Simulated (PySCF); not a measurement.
PySCF job for CH3S, SMILES C[S], multiplicity 2, PBE0/def2-TZVPD. Geometry: B3LYP-D3(BJ)/def2-TZVP. The isomer is the one that the SMILES or the coordinates give; other isomers of the formula were not compared.

```python
import numpy as np
from pyscf import gto, scf, dft, lo
from pyscf.data import radii
from pyscf.prop.polarizability import uks as pol

mol = gto.M(
    atom='''
    C    -1.10569230   -0.00863768    0.00000000
    S     0.69167803   -0.00198227    0.00000000
    H    -1.50655068   -0.47856713    0.89740958
    H    -1.41959332    1.04067643    0.00000008
    H    -1.50655067   -0.47856700   -0.89740965
    ''',
    basis='def2-TZVPD',
    charge=0,
    spin=1,
    max_memory=1600,
    verbose=4,
)
mf = dft.UKS(mol, xc='pbe0').density_fit(auxbasis='def2-universal-jkfit')
mf.grids.level = 3
mf.conv_tol = 1e-10
mf.max_cycle = 100
mf.kernel()
fine, coarse = mf.grids, dft.Grids(mol).set(level=1).build(with_non0tab=True)
for _ in range(3):  # follow internal instabilities
    mf.grids = coarse
    mo, _, stable, _ = mf.stability(return_status=True, nroots=4)
    mf.grids = fine
    if stable:
        break
    mf.kernel(mf.make_rdm1(mo, mf.mo_occ))
mf.analyze()

# [left out here: the lines that compute and print the populations, bond orders and multipoles]
```

Log of the run:

```
[...]
MO #88  energy= 2.58800853698732   | 2.59108966112664   occ= 0 | 0
MO #89  energy= 2.61944857783474   | 2.62732617539558   occ= 0 | 0
MO #90  energy= 2.68291273987446   | 2.68751298905773   occ= 0 | 0
MO #91  energy= 2.68610563871271   | 2.69464360559554   occ= 0 | 0
MO #92  energy= 2.82292311355178   | 2.82657478554923   occ= 0 | 0
MO #93  energy= 3.04793984920612   | 3.05233332212329   occ= 0 | 0
MO #94  energy= 3.15098919614076   | 3.15039705609398   occ= 0 | 0
MO #95  energy= 3.15239597331635   | 3.15306947143974   occ= 0 | 0
MO #96  energy= 3.33570115693479   | 3.33640211276144   occ= 0 | 0
MO #97  energy= 3.37022876974208   | 3.37506534312335   occ= 0 | 0
MO #98  energy= 3.41926626145644   | 3.41878058858784   occ= 0 | 0
MO #99  energy= 3.58841674110369   | 3.58989843235785   occ= 0 | 0
MO #100 energy= 3.63394986645897   | 3.63383327608086   occ= 0 | 0
MO #101 energy= 3.65515352908428   | 3.65873374447492   occ= 0 | 0
MO #102 energy= 3.67460360310974   | 3.6759111589294    occ= 0 | 0
MO #103 energy= 4.30325519829866   | 4.30446099346007   occ= 0 | 0
MO #104 energy= 4.3254191984443    | 4.32899435498437   occ= 0 | 0
MO #105 energy= 4.51786868055989   | 4.51840900408228   occ= 0 | 0
MO #106 energy= 8.96268484598327   | 8.99744881545609   occ= 0 | 0
MO #107 energy= 9.00056004948546   | 9.00579101085244   occ= 0 | 0
MO #108 energy= 9.36912975669866   | 9.37646681147568   occ= 0 | 0
MO #109 energy= 19.2711203682212   | 19.2824029181166   occ= 0 | 0
MO #110 energy= 22.2977485063899   | 22.2977252348368   occ= 0 | 0

To work with the spin densities directly, `use mulliken_meta_spin()` only printing them here.

 ** Mulliken spin pop alpha/beta on meta-lowdin orthogonal AOs **
 ** Mulliken Spin Density (per AO)  **
spin_pop of  0 C 1s        0.00000
spin_pop of  0 C 2s       -0.00395
spin_pop of  0 C 3s        0.00002
spin_pop of  0 C 4s        0.00006
spin_pop of  0 C 5s       -0.00000
spin_pop of  0 C 6s        0.00000
spin_pop of  0 C 2px      -0.01755
spin_pop of  0 C 2py       0.00152
spin_pop of  0 C 2pz      -0.00254
spin_pop of  0 C 3px       0.00006
spin_pop of  0 C 3py       0.00022
spin_pop of  0 C 3pz       0.00001
spin_pop of  0 C 4px       0.00003
spin_pop of  0 C 4py       0.00011
spin_pop of  0 C 4pz       0.00000
spin_pop of  0 C 3dxy      0.00067
spin_pop of  0 C 3dyz      0.00001
spin_pop of  0 C 3dz^2     0.00003
spin_pop of  0 C 3dxz     -0.00011
spin_pop of  0 C 3dx2-y2   -0.00009
spin_pop of  0 C 4dxy     -0.00004
spin_pop of  0 C 4dyz      0.00001
spin_pop of  0 C 4dz^2     0.00002
spin_pop of  0 C 4dxz     -0.00003
spin_pop of  0 C 4dx2-y2    0.00001
spin_pop of  0 C 5dxy      0.00002
spin_pop of  0 C 5dyz     -0.00000
spin_pop of  0 C 5dz^2     0.00000
spin_pop of  0 C 5dxz     -0.00006
spin_pop of  0 C 5dx2-y2    0.00001
spin_pop of  0 C 4f-3      0.00000
spin_pop of  0 C 4f-2     -0.00000
spin_pop of  0 C 4f-1      0.00001
spin_pop of  0 C 4f+0      0.00000
spin_pop of  0 C 4f+1      0.00001
spin_pop of  0 C 4f+2     -0.00000
spin_pop of  0 C 4f+3      0.00003
spin_pop of  1 S 1s       -0.00000
spin_pop of  1 S 2s        0.00000
spin_pop of  1 S 3s        0.01224
spin_pop of  1 S 4s       -0.00010
spin_pop of  1 S 5s        0.00001
spin_pop of  1 S 6s        0.00000
spin_pop of  1 S 2px       0.00000
spin_pop of  1 S 2py       0.00011
spin_pop of  1 S 2pz       0.00000
spin_pop of  1 S 3px       0.00592
spin_pop of  1 S 3py       0.94662
spin_pop of  1 S 3pz       0.00091
spin_pop of  1 S 4px       0.00020
spin_pop of  1 S 4py       0.00056
spin_pop of  1 S 4pz      -0.00039
spin_pop of  1 S 5px      -0.00002
spin_pop of  1 S 5py       0.00008
spin_pop of  1 S 5pz       0.00001
spin_pop of  1 S 6px      -0.00001
spin_pop of  1 S 6py       0.00004
spin_pop of  1 S 6pz      -0.00001
spin_pop of  1 S 7px       0.00000
spin_pop of  1 S 7py       0.00000
spin_pop of  1 S 7pz       0.00000
spin_pop of  1 S 3dxy      0.00032
spin_pop of  1 S 3dyz      0.00000
spin_pop of  1 S 3dz^2    -0.00002
spin_pop of  1 S 3dxz      0.00015
spin_pop of  1 S 3dx2-y2    0.00183
spin_pop of  1 S 4dxy      0.00002
spin_pop of  1 S 4dyz     -0.00000
spin_pop of  1 S 4dz^2    -0.00001
spin_pop of  1 S 4dxz     -0.00000
spin_pop of  1 S 4dx2-y2   -0.00001
spin_pop of  1 S 5dxy      0.00000
spin_pop of  1 S 5dyz     -0.00000
spin_pop of  1 S 5dz^2    -0.00001
spin_pop of  1 S 5dxz     -0.00004
spin_pop of  1 S 5dx2-y2    0.00004
spin_pop of  1 S 4f-3     -0.00002
spin_pop of  1 S 4f-2      0.00000
spin_pop of  1 S 4f-1      0.00018
spin_pop of  1 S 4f+0      0.00021
spin_pop of  1 S 4f+1      0.00006
spin_pop of  1 S 4f+2     -0.00010
spin_pop of  1 S 4f+3     -0.00015
spin_pop of  2 H 1s        0.00802
spin_pop of  2 H 2s        0.00003
spin_pop of  2 H 3s        0.00001
spin_pop of  2 H 2px      -0.00002
spin_pop of  2 H 2py       0.00004
spin_pop of  2 H 2pz       0.00003
spin_pop of  2 H 3px      -0.00000
spin_pop of  2 H 3py       0.00005
spin_pop of  2 H 3pz       0.00002
spin_pop of  3 H 1s        0.03614
spin_pop of  3 H 2s        0.00019
spin_pop of  3 H 3s        0.00006
spin_pop of  3 H 2px       0.00000
spin_pop of  3 H 2py       0.00008
spin_pop of  3 H 2pz      -0.00001
spin_pop of  3 H 3px      -0.00000
spin_pop of  3 H 3py       0.00006
spin_pop of  3 H 3pz       0.00001
spin_pop of  4 H 1s        0.00802
spin_pop of  4 H 2s        0.00003
spin_pop of  4 H 3s        0.00001
spin_pop of  4 H 2px      -0.00002
spin_pop of  4 H 2py       0.00004
spin_pop of  4 H 2pz       0.00003
spin_pop of  4 H 3px      -0.00000
spin_pop of  4 H 3py       0.00005
spin_pop of  4 H 3pz       0.00002
 ** Mulliken Spin Density (per atom)  **
spin density of  0 C =     -0.02151
spin density of  1 S =      0.96864
spin density of  2 H =      0.00818
spin density of  3 H =      0.03652
spin density of  4 H =      0.00818
 ** Mulliken pop alpha/beta on meta-lowdin orthogonal AOs **
 ** Mulliken pop       alpha | beta **
pop of  0 C 1s        0.99995 | 0.99995
pop of  0 C 2s        0.53426 | 0.53821
pop of  0 C 3s        0.00141 | 0.00139
pop of  0 C 4s        0.00133 | 0.00127
pop of  0 C 5s        0.00004 | 0.00004
pop of  0 C 6s        0.00009 | 0.00008
pop of  0 C 2px       0.49100 | 0.50856
pop of  0 C 2py       0.57664 | 0.57511
pop of  0 C 2pz       0.58048 | 0.58302
pop of  0 C 3px       0.00081 | 0.00076
pop of  0 C 3py       0.00070 | 0.00049
pop of  0 C 3pz       0.00078 | 0.00078
pop of  0 C 4px       0.00035 | 0.00032
pop of  0 C 4py       0.00021 | 0.00010
pop of  0 C 4pz       0.00018 | 0.00018
pop of  0 C 3dxy      0.00068 | 0.00001
pop of  0 C 3dyz      0.00042 | 0.00042
pop of  0 C 3dz^2     0.00087 | 0.00084
pop of  0 C 3dxz      0.00114 | 0.00125
pop of  0 C 3dx2-y2    0.00103 | 0.00112
pop of  0 C 4dxy      0.00007 | 0.00011
pop of  0 C 4dyz      0.00010 | 0.00009
pop of  0 C 4dz^2     0.00010 | 0.00008
pop of  0 C 4dxz      0.00013 | 0.00016
pop of  0 C 4dx2-y2    0.00009 | 0.00007
pop of  0 C 5dxy      0.00004 | 0.00002
pop of  0 C 5dyz      0.00006 | 0.00006
pop of  0 C 5dz^2     0.00008 | 0.00008
pop of  0 C 5dxz      0.00011 | 0.00016
pop of  0 C 5dx2-y2    0.00011 | 0.00010
pop of  0 C 4f-3      0.00008 | 0.00007
pop of  0 C 4f-2      0.00003 | 0.00003
pop of  0 C 4f-1      0.00050 | 0.00049
pop of  0 C 4f+0      0.00000 | 0.00000
pop of  0 C 4f+1      0.00038 | 0.00037
pop of  0 C 4f+2      0.00001 | 0.00001
pop of  0 C 4f+3      0.00044 | 0.00041
pop of  1 S 1s        0.99999 | 0.99999
pop of  1 S 2s        0.99988 | 0.99987
pop of  1 S 3s        0.93075 | 0.91851
pop of  1 S 4s        0.00162 | 0.00173
pop of  1 S 5s        0.00015 | 0.00014
pop of  1 S 6s        0.00009 | 0.00009
pop of  1 S 2px       0.99994 | 0.99994
pop of  1 S 2py       0.99997 | 0.99986
pop of  1 S 2pz       0.99997 | 0.99997
pop of  1 S 3px       0.56631 | 0.56039
pop of  1 S 3py       0.99001 | 0.04339
pop of  1 S 3pz       0.98626 | 0.98536
pop of  1 S 4px       0.00198 | 0.00178
pop of  1 S 4py       0.00120 | 0.00064
pop of  1 S 4pz       0.00157 | 0.00196
pop of  1 S 5px       0.00026 | 0.00029
pop of  1 S 5py       0.00009 | 0.00002
pop of  1 S 5pz       0.00003 | 0.00002
pop of  1 S 6px       0.00010 | 0.00011
pop of  1 S 6py       0.00004 | 0.00000
pop of  1 S 6pz       0.00008 | 0.00009
pop of  1 S 7px       0.00003 | 0.00003
pop of  1 S 7py       0.00000 | 0.00000
pop of  1 S 7pz       0.00000 | 0.00000
pop of  1 S 3dxy      0.00133 | 0.00101
pop of  1 S 3dyz      0.00002 | 0.00002
pop of  1 S 3dz^2     0.00160 | 0.00161
pop of  1 S 3dxz      0.00098 | 0.00083
pop of  1 S 3dx2-y2    0.00566 | 0.00383
pop of  1 S 4dxy      0.00019 | 0.00016
pop of  1 S 4dyz      0.00000 | 0.00000
pop of  1 S 4dz^2     0.00001 | 0.00002
pop of  1 S 4dxz      0.00020 | 0.00021
pop of  1 S 4dx2-y2    0.00001 | 0.00003
pop of  1 S 5dxy      0.00004 | 0.00004
pop of  1 S 5dyz      0.00000 | 0.00000
pop of  1 S 5dz^2     0.00005 | 0.00006
pop of  1 S 5dxz      0.00008 | 0.00012
pop of  1 S 5dx2-y2    0.00020 | 0.00015
pop of  1 S 4f-3      0.00002 | 0.00003
pop of  1 S 4f-2      0.00000 | 0.00000
pop of  1 S 4f-1      0.00018 | 0.00000
pop of  1 S 4f+0      0.00024 | 0.00003
pop of  1 S 4f+1      0.00015 | 0.00009
pop of  1 S 4f+2      0.00001 | 0.00011
pop of  1 S 4f+3      0.00004 | 0.00019
pop of  2 H 1s        0.43091 | 0.42289
pop of  2 H 2s        0.00214 | 0.00211
pop of  2 H 3s        0.00129 | 0.00128
pop of  2 H 2px       0.00023 | 0.00025
pop of  2 H 2py       0.00017 | 0.00013
pop of  2 H 2pz       0.00038 | 0.00035
pop of  2 H 3px       0.00029 | 0.00029
pop of  2 H 3py       0.00026 | 0.00021
pop of  2 H 3pz       0.00017 | 0.00015
pop of  3 H 1s        0.43739 | 0.40125
pop of  3 H 2s        0.00224 | 0.00206
pop of  3 H 3s        0.00125 | 0.00119
pop of  3 H 2px       0.00018 | 0.00018
pop of  3 H 2py       0.00046 | 0.00038
pop of  3 H 2pz       0.00003 | 0.00004
pop of  3 H 3px       0.00028 | 0.00028
pop of  3 H 3py       0.00013 | 0.00007
pop of  3 H 3pz       0.00027 | 0.00026
pop of  4 H 1s        0.43091 | 0.42289
pop of  4 H 2s        0.00214 | 0.00211
pop of  4 H 3s        0.00129 | 0.00128
pop of  4 H 2px       0.00023 | 0.00025
pop of  4 H 2py       0.00017 | 0.00013
pop of  4 H 2pz       0.00038 | 0.00035
pop of  4 H 3px       0.00029 | 0.00029
pop of  4 H 3py       0.00026 | 0.00021
pop of  4 H 3pz       0.00017 | 0.00015
In total            13.00000 | 12.00000
 [note: PySCF takes these on meta-Lowdin orbitals]
 ** Mulliken atomic charges   ( Nelec_alpha | Nelec_beta ) **
charge of  0C =     -0.41094  (     3.19471      3.21623 )
charge of  1S =     -0.01411  (     8.49137      7.52274 )
charge of  2H =      0.13649  (     0.43584      0.42766 )
charge of  3H =      0.15206  (     0.44223      0.40571 )
charge of  4H =      0.13649  (     0.43584      0.42766 )
Dipole moment(X, Y, Z, Debye): -1.72339,  0.06536,  0.00000
Mulliken charges [-0.3803 -0.1789  0.1939  0.1714  0.1939] spin [-0.0766  1.0106  0.0038  0.0584  0.0038]
lowdin charges [-0.5831  0.5163  0.0187  0.0294  0.0187] spin [0.1026 0.8562 0.005  0.0312 0.005 ]
meta_lowdin charges [-0.4109 -0.0141  0.1365  0.1521  0.1365] spin [-0.0215  0.9686  0.0082  0.0365  0.0082]
bond order C1-S2: Mayer 0.912, Wiberg (Lowdin) 2.186
bond order C1-H3: Mayer 0.956, Wiberg (Lowdin) 0.959
bond order S2-H3: Mayer 0.044, Wiberg (Lowdin) 0.193
bond order C1-H4: Mayer 0.951, Wiberg (Lowdin) 0.938
bond order S2-H4: Mayer 0.081, Wiberg (Lowdin) 0.212
bond order H3-H4: Mayer 0.035, Wiberg (Lowdin) 0.123
bond order C1-H5: Mayer 0.956, Wiberg (Lowdin) 0.959
bond order S2-H5: Mayer 0.044, Wiberg (Lowdin) 0.193
bond order H3-H5: Mayer 0.029, Wiberg (Lowdin) 0.122
bond order H4-H5: Mayer 0.035, Wiberg (Lowdin) 0.123
dipole / D [-1.7234  0.0654  0.    ] traceless quadrupole (Buckingham) / D A [[ 0.9814 -0.2206 -0.    ]
 [-0.2206  1.414   0.    ]
 [-0.      0.     -2.3954]]
ESP charges [-0.3309 -0.1167  0.1417  0.1641  0.1417]
Isotropic polarizability 35.1260511762
Polarizability anisotropy 11.9314195092
```

The run converged.
